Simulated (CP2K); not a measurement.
# PM6 run of CH7BP− (SMILES C[BH2-]P)

Aim: the energy difference between two shapes of CH7BP− at PM6, from 2 runs. 

Program for the calculation: CP2K 2026.2.

3 further runs of the same task are left out: 1 that didn't finish, 2 set aside as unsound or not needed.

## (1) The molecule

The species is CH7BP− (10 atoms), meant as a singlet with charge -1. As SMILES, `C[BH2-]P`. Geometry: relaxed at GFN2-xTB. This is one conformer, not always the lowest.

Bond lengths: C1–B2 1.638 Å, B2–P3 2.018 Å, C1–H4 1.095 Å, C1–H5 1.093 Å, C1–H6 1.093 Å, B2–H7 1.215 Å, B2–H8 1.213 Å, P3–H9 1.386 Å, P3–H10 1.387 Å. Some angles: C1–B2–P3 109.0°, C1–B2–H7 111.7°, C1–B2–H8 112.2°, P3–B2–H7 105.2°, P3–B2–H8 107.4°, B2–C1–H4 111.3°, B2–C1–H5 112.3°, B2–C1–H6 112.2°, B2–P3–H9 97.8°, B2–P3–H10 99.0°.

## (2) Energy and forces at PM6

File job.inp:

```
&GLOBAL
 PROJECT_NAME job
 RUN_TYPE ENERGY_FORCE
 PRINT_LEVEL MEDIUM
&END
&FORCE_EVAL
 METHOD QUICKSTEP
 &DFT
  CHARGE -1
  &QS
   METHOD PM6
   EPS_DEFAULT 1.0E-10
   &SE
    &COULOMB
     CUTOFF [angstrom] 50
     RC_RANGE [angstrom] 0
    &END
    &EXCHANGE
     CUTOFF [angstrom] 50
     RC_RANGE [angstrom] 0
    &END
   &END
  &END
  &POISSON
   PERIODIC NONE
   POISSON_SOLVER ANALYTIC
  &END
  &SCF
   SCF_GUESS ATOMIC
   EPS_SCF 1.0E-07
   MAX_SCF 50
   &OT
    MINIMIZER DIIS
    PRECONDITIONER FULL_ALL
   &END
   &OUTER_SCF
    EPS_SCF 1.0E-07
    MAX_SCF 10
   &END
  &END
  &PRINT
   &MOMENTS
    PERIODIC F
    REFERENCE COM
    MAX_MOMENT 1
   &END
   &MO_CUBES
    NLUMO 5
    NHOMO -1
    WRITE_CUBE F
   &END
   &HIRSHFELD OFF
   &END
  &END
 &END
 &SUBSYS
  &CELL
   ABC 13.9 12.9 13.1
   PERIODIC NONE
  &END
  &COORD
   C     -0.888820     0.675340    -0.759280
   B     -0.262620    -0.562590     0.111070
   P      1.204330     0.147100     1.301550
   H     -1.696100     0.332490    -1.414450
   H     -0.141770     1.152530    -1.399220
   H     -1.306730     1.458730    -0.122240
   H     -1.083890    -1.040730     0.867320
   H      0.226540    -1.418380    -0.595520
   H      1.756180    -1.071550     1.665050
   H      2.192880     0.327060     0.345730
  &END
  &TOPOLOGY
   &CENTER_COORDINATES
   &END
  &END
 &END
 &PRINT
  &FORCES ON
  &END
 &END
&END
```

The run is started by

```sh
$ OMP_NUM_THREADS=1 cp2k.psmp -i job.inp > job.out 2>&1
```

The log of the run:

```text
CP2K| version string:                                       CP2K version 2026.2
[...]
 GLOBAL| Method name                                                        CP2K
[...]
 GLOBAL| Run type                                                   ENERGY_FORCE
[...]
                             - Atoms:                                         10
[...]
                             - Spherical basis functions:                     24
[...]
 Number of electrons:                                                         20
[...]
     1 OT DIIS     0.15E+00    0.0     0.34721365       -11.3758113126 -1.14E+01
[...]
     6 OT DIIS     0.15E+00    0.0     0.00000007       -15.3020975383 -2.02E-12
  *** SCF run converged in     6 steps ***
  Core-core repulsion energy [eV]:                            891.26583039795844
  Core Hamiltonian energy [eV]:                              -657.87544773257002
  Two-electron integral energy [eV]:                        -1299.56326517936873
  Electronic energy [eV]:                                   -1307.65708032225439
  Total energy [eV]:                                         -416.39124992429589
  Atomic reference energy [eV]:                               415.52242242363576
  Heat of formation [kcal/mol]:                               -20.03563972406254
[...]
 SE_DIPOLE| Moment [Debye]         -2.33797163      -1.06663102      -0.08067104
 SE_DIPOLE| Derivative [a.u.]       0.00000000       0.00000000       0.00000000
 *** WARNING in qs_scf_post_se.F:140 :: Printing of MO cube files not ***
 *** implemented for Semi-Empirical method.                           ***
 ENERGY| Total FORCE_EVAL ( QS ) energy [hartree]            -15.302097538269098
 FORCES| Atomic forces [hartree/bohr]
 FORCES|   Atom     x               y               z               |f|
 FORCES|      1 -1.20416836E-03 -4.51002545E-04 -2.17201293E-03   2.52409685E-03
 FORCES|      2 -2.70392034E-02 -8.27997092E-03 -1.58450443E-02   3.24151488E-02
 FORCES|      3 -1.53217064E-02  2.98735084E-02  2.52478215E-02   4.20075432E-02
 FORCES|      4  3.44330925E-03 -3.55669063E-03  4.11231907E-03   6.43565031E-03
 FORCES|      5  4.24661223E-04 -3.76934598E-03  1.99242866E-03   4.28463280E-03
 FORCES|      6  1.11288797E-03 -3.93137001E-03  1.73048495E-03   4.43720272E-03
 FORCES|      7  3.38951391E-03  4.07361887E-03 -9.43748966E-03   1.08235570E-02
 FORCES|      8 -6.44144431E-03  7.43354359E-03  2.86479282E-03   1.02448432E-02
 FORCES|      9  1.21043394E-02 -3.91225163E-02  2.22682894E-02   4.66150515E-02
 FORCES|     10  2.95318107E-02  1.77302255E-02 -3.07615896E-02   4.61818594E-02
 FORCES| Sum    -2.63677968E-16 -6.24500451E-17  2.22044605E-16
 FORCES| Total atomic force                                       3.50328254E-16
[...]
```

Run time: 1 s. Hardware: 1 thread of Arm Neoverse N1, shared host; peak memory 0.14 GiB.

## (3) The distorted shape at the same level

File job.inp:

```
&GLOBAL
    PROJECT_NAME job
    RUN_TYPE ENERGY_FORCE
    PRINT_LEVEL MEDIUM
&END GLOBAL

&FORCE_EVAL
    METHOD QS
    &DFT
        CHARGE -1
        ! Quickstep
        &QS
            METHOD PM6
            EPS_DEFAULT 1.0E-10
            &SE
                &COULOMB
                    CUTOFF [angstrom] 50
                    RC_RANGE [angstrom] 0
                &END COULOMB
                &EXCHANGE
                    CUTOFF [angstrom] 50
                    RC_RANGE [angstrom] 0
                &END EXCHANGE
            &END SE
        &END QS
        &POISSON
            PERIODIC NONE
            POISSON_SOLVER ANALYTIC
        &END POISSON
        ! SCF settings
        &SCF
            SCF_GUESS ATOMIC
            EPS_SCF 1.0E-07
            MAX_SCF 50
            &OT
                MINIMIZER DIIS
                PRECONDITIONER FULL_ALL
            &END OT
            &OUTER_SCF
                EPS_SCF 1.0E-07
                MAX_SCF 10
            &END OUTER_SCF
        &END SCF
        ! extra output
        &PRINT
            &MOMENTS
                PERIODIC F
                REFERENCE COM
                MAX_MOMENT 1
            &END MOMENTS
            &MO_CUBES
                NLUMO 5
                NHOMO -1
                WRITE_CUBE F
            &END MO_CUBES
            &HIRSHFELD OFF
            &END HIRSHFELD
        &END PRINT
    &END DFT
    ! atoms, cell and kinds
    &SUBSYS
        &CELL
            ABC 13.8 13 13.2
            PERIODIC NONE
        &END CELL
        &COORD
            C     -0.872710     0.616073    -0.715159
            B     -0.274293    -0.590167     0.164176
            P      1.231147     0.135452     1.314636
            H     -1.592471     0.402977    -1.419983
            H     -0.119066     1.130118    -1.401924
            H     -1.306947     1.491429    -0.160461
            H     -1.079876    -1.024703     0.910365
            H      0.193815    -1.459571    -0.614647
            H      1.697332    -1.030676     1.795581
            H      2.174699     0.336074     0.426728
        &END COORD
        &TOPOLOGY
            &CENTER_COORDINATES
            &END CENTER_COORDINATES
        &END TOPOLOGY
    &END SUBSYS
    &PRINT
        &FORCES ON
        &END FORCES
    &END PRINT
&END FORCE_EVAL
```

The run is started by

```sh
$ OMP_NUM_THREADS=1 cp2k.psmp job.inp > job.out
```

The log of the run:

```text
CP2K| version string:                                       CP2K version 2026.2
[...]
 GLOBAL| Method name                                                        CP2K
[...]
 GLOBAL| Run type                                                   ENERGY_FORCE
[...]
                             - Atoms:                                         10
[...]
                             - Spherical basis functions:                     24
[...]
 Number of electrons:                                                         20
[...]
     1 OT DIIS     0.15E+00    0.0     0.35188544       -11.3230587847 -1.13E+01
[...]
     6 OT DIIS     0.15E+00    0.0     0.00000005       -15.2819313240 -2.66E-12
  *** SCF run converged in     6 steps ***
  Core-core repulsion energy [eV]:                            895.28795948848051
  Core Hamiltonian energy [eV]:                              -658.53262977595000
  Two-electron integral energy [eV]:                        -1305.19565808009975
  Electronic energy [eV]:                                   -1311.13045881599987
  Total energy [eV]:                                         -415.84249932751931
  Atomic reference energy [eV]:                               415.52242242363576
  Heat of formation [kcal/mol]:                                -7.38114933669901
[...]
 SE_DIPOLE| Moment [Debye]         -2.55886754      -1.09172214       0.07392582
 SE_DIPOLE| Derivative [a.u.]       0.00000000       0.00000000       0.00000000
 *** WARNING in qs_scf_post_se.F:140 :: Printing of MO cube files not ***
 *** implemented for Semi-Empirical method.                           ***
 ENERGY| Total FORCE_EVAL ( QS ) energy [hartree]            -15.281931324023088
 FORCES| Atomic forces [hartree/bohr]
 FORCES|   Atom     x               y               z               |f|
 FORCES|      1  2.22719025E-02  4.64374527E-02 -4.05022488E-03   5.16611941E-02
 FORCES|      2 -3.64747813E-03 -1.71509690E-02 -3.79794033E-02   4.18317453E-02
 FORCES|      3 -7.20363208E-02  4.66507659E-02  5.04881999E-02   9.95720031E-02
 FORCES|      4 -2.50721395E-02 -2.15165522E-02 -1.43300898E-02   3.60128542E-02
 FORCES|      5 -3.32088139E-03 -1.26145574E-02  1.70021681E-02   2.14296297E-02
 FORCES|      6  7.39473990E-03 -1.59891500E-02  2.98589173E-03   1.78675865E-02
 FORCES|      7 -7.04759638E-03 -4.38033293E-03  2.35073517E-03   8.62449344E-03
 FORCES|      8 -1.19164834E-02  1.94038419E-02  1.97568538E-02   3.01470550E-02
 FORCES|      9  2.32829006E-02 -6.18212025E-02  3.15282511E-02   7.31982593E-02
 FORCES|     10  7.00913566E-02  2.09807037E-02 -6.77523817E-02   9.97164651E-02
 FORCES| Sum     4.16333634E-17  2.56739074E-16 -1.38777878E-16
 FORCES| Total atomic force                                       2.94800931E-16
[...]
```

It took 0.99 s on 1 thread of Arm Neoverse N1, shared host; peak memory 0.14 GiB.

## (4) Results

Level: PM6.

| quantity | value |
| --- | --- |
| first shape: total energy | -15.30210 Eh |
| first shape: heat of formation at this unrelaxed shape | -20.0 kcal/mol |
| first shape: largest force on an atom | 2.397 eV/Å |
| distorted shape: total energy | -15.28193 Eh |
| distorted shape: heat of formation at this unrelaxed shape | -7.4 kcal/mol |
| distorted shape: largest force on an atom | 5.128 eV/Å |
| energy change with the atoms displaced | 0.549 eV |

In words: With the atoms displaced the energy rises by 0.55 eV (12.7 kcal/mol). The first shape isn't relaxed at this level, so the change isn't measured from a minimum. The largest force (first shape) is 2.40 eV/Å: the shape isn't a stationary point for this species at this level.
